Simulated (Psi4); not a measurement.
# AlNH3O (SMILES [NH2][Al][OH]) at UPBE/6-31G(d) (spherical functions, sweep point 7)

What is the vertical ionisation energy of AlNH3O at UPBE/6-31G* (spherical functions, sweep point 7)? 

The calculation is run with Psi4 1.11.

4 further runs of the same task are left out: 4 set aside as unsound or not needed.

## (1) The system as given

The species is AlNH3O (6 atoms), meant as a doublet with charge 0. SMILES: `[NH2][Al][OH]`. The coordinates come from a PBE0-D4/def2-TZVP relaxation. This is one conformer, not always the lowest.

Bond lengths: N1–Al2 1.769 Å, Al2–O3 1.705 Å, N1–H4 1.009 Å, N1–H5 1.006 Å, O3–H6 0.956 Å. Angles: N1–Al2–O3 116.1°, Al2–N1–H4 124.1°, Al2–N1–H5 125.0°, Al2–O3–H6 122.8°, H4–N1–H5 110.9°.

## (2) A single-point energy at UPBE/6-31G(d) (spherical functions, sweep point 7)

Contents of alh3no.inp:

```
memory 1600 mb

molecule geom {
  0 2
  N     -1.74591797     0.45391222    -1.43770364
  Al     1.12476499     1.13629232     0.13360364
  O      2.25652197    -1.16879561     2.08096641
  H     -2.71043418    -1.17843321    -1.24192801
  H     -2.63560103     1.62818803    -2.63956945
  H      3.79022369    -0.99229519     3.01751468
  units au
  symmetry c1
}

set reference uks
set puream true
set scf_type pk
set dft_radial_points 150
set dft_spherical_points 974
set maxiter 150

energy('pbe/6-31G*')
```

Command:

```console
$ psi4 alh3no.inp alh3no.out -n 1
```

alh3no.out:

```text
[...]
  Running in c1 symmetry.
[...]
  Nuclear repulsion =   93.731213377113235
[...]
  Multiplicity = 2
[...]
  Nalpha       = 16
  Nbeta        = 15
[...]
    Number of basis functions: 52
[...]
   @UKS iter   1:  -373.32523311015473    3.59564e-02   2.29863e-02 ADIIS/DIIS
[...]
   @UKS iter  10:  -373.93413646021634   -6.10083e-09   4.78682e-07 DIIS
[...]
   @S^2 Observed:                7.522145612E-01
[...]
    Orbital Energies [Eh]
    ---------------------
    Alpha Occupied:
       1A    -55.368990     2A    -18.742882     3A    -13.960959
       4A     -3.919790     5A     -2.524808     6A     -2.523519
       7A     -2.519304     8A     -0.877054     9A     -0.743063
      10A     -0.442012    11A     -0.421406    12A     -0.356624
      13A     -0.288645    14A     -0.259326    15A     -0.204137
      16A     -0.162681
    Alpha Virtual:
      17A     -0.024261    18A      0.010075    19A      0.027733
      20A      0.099497    21A      0.127751    22A      0.142819
      23A      0.153125    24A      0.171240    25A      0.275304
[...]
  @UKS Final Energy:  -373.93413646021634
   => Energetics <=
    Nuclear Repulsion Energy =             93.7312133771132352
    One-Electron Energy =                -703.9667669592622588
    Two-Electron Energy =                 271.3654712511734033
    DFT Exchange-Correlation Energy =     -35.0640541292407235
    Empirical Dispersion Energy =           0.0000000000000000
    VV10 Nonlocal Energy =                  0.0000000000000000
    Total Energy =                       -373.9341364602163367
[...]
 Multipole Moments:
 ------------------------------------------------------------------------------------
     Multipole            Electronic (a.u.)      Nuclear  (a.u.)        Total (a.u.)
 ------------------------------------------------------------------------------------
 L = 1.  Multiply by 2.5417464519 to convert [e a0] to [Debye]
 Dipole X            :          1.9817558           -1.9880953           -0.0063395
 Dipole Y            :          1.3076795           -1.1262401            0.1814394
 Dipole Z            :          0.6531823           -0.7510462           -0.0978639
 Magnitude           :                                                    0.2062469
[...]
```

Wall time 16 s (1 thread of AMD EPYC 9R45 (Zen 5), shared host); peak memory 1.4 GiB.

## (3) The singlet cation

Contents of input.inp:

```
memory 1600 MB

molecule {
  1 1
  N     -1.74591797     0.45391222    -1.43770364
  Al     1.12476499     1.13629232     0.13360364
  O      2.25652197    -1.16879561     2.08096641
  H     -2.71043418    -1.17843321    -1.24192801
  H     -2.63560103     1.62818803    -2.63956945
  H      3.79022369    -0.99229519     3.01751468
  units bohr
  symmetry c1
}

set {
  basis                6-31G*
  reference            rks
  puream               true
  scf_type             pk
  dft_radial_points    150
  dft_spherical_points 974
}

E, wfn = energy('pbe', return_wfn=True)
print_variables()
```

Command:

```console
$ psi4 input.inp input.out -n 1
```

input.out:

```text
[...]
  Running in c1 symmetry.
[...]
  Nuclear repulsion =   93.731213377113235
[...]
  Multiplicity = 1
[...]
  Nalpha       = 15
  Nbeta        = 15
[...]
    Number of basis functions: 52
[...]
   @RKS iter   1:  -373.06964102156564    2.91549e-01   2.20414e-02 DIIS/ADIIS
[...]
   @RKS iter  10:  -373.65102171471932   -2.82552e-09   3.33437e-07 DIIS
[...]
    Orbital Energies [Eh]
    ---------------------
    Doubly Occupied:
       1A    -55.690575     2A    -19.001539     3A    -14.194470
       4A     -4.233843     5A     -2.839485     6A     -2.837418
       7A     -2.831276     8A     -1.123103     9A     -0.964677
      10A     -0.681941    11A     -0.638902    12A     -0.591517
      13A     -0.534413    14A     -0.499168    15A     -0.428671
[...]
  @RKS Final Energy:  -373.65102171471932
   => Energetics <=
    Nuclear Repulsion Energy =             93.7312133771132352
    One-Electron Energy =                -695.8408176908217229
    Two-Electron Energy =                 263.2217370703219217
    DFT Exchange-Correlation Energy =     -34.7631544713327543
    Empirical Dispersion Energy =           0.0000000000000000
    VV10 Nonlocal Energy =                  0.0000000000000000
    Total Energy =                       -373.6510217147193202
[...]
 Multipole Moments:
 ------------------------------------------------------------------------------------
     Multipole            Electronic (a.u.)      Nuclear  (a.u.)        Total (a.u.)
 ------------------------------------------------------------------------------------
 L = 1.  Multiply by 2.5417464519 to convert [e a0] to [Debye]
 Dipole X            :          2.6385961           -1.9880953            0.6505009
 Dipole Y            :          2.5382898           -1.1262401            1.4120497
 Dipole Z            :          0.4584576           -0.7510462           -0.2925886
 Magnitude           :                                                    1.5819746
[...]
```

Wall time 10 s (1 thread of AMD EPYC 9R45 (Zen 5), shared host); peak memory 1.4 GiB.

## (4) Results

At UPBE/6-31G* (spherical functions, sweep point 7):

| quantity | value |
| --- | --- |
| doublet AlNH3O: total energy | -373.93414 Eh |
| doublet AlNH3O: dipole moment | 0.52 D |
| doublet AlNH3O: HOMO energy (highest over α and β) | -4.43 eV |
| doublet AlNH3O: LUMO energy (lowest over α and β) | -2.86 eV |
| doublet AlNH3O: ⟨S²⟩ | 0.752 |
| singlet cation: total energy | -373.65102 Eh |
| singlet cation: HOMO energy | -11.66 eV |
| singlet cation: LUMO energy | -10.75 eV |
| singlet cation: HOMO–LUMO gap | 0.92 eV |
| vertical ionisation energy (to the singlet cation) | 7.704 eV |

In words: Removing an electron at fixed nuclei costs 7.70 eV (178 kcal/mol). Only the singlet of the ionised species was computed; a triplet could lie lower.
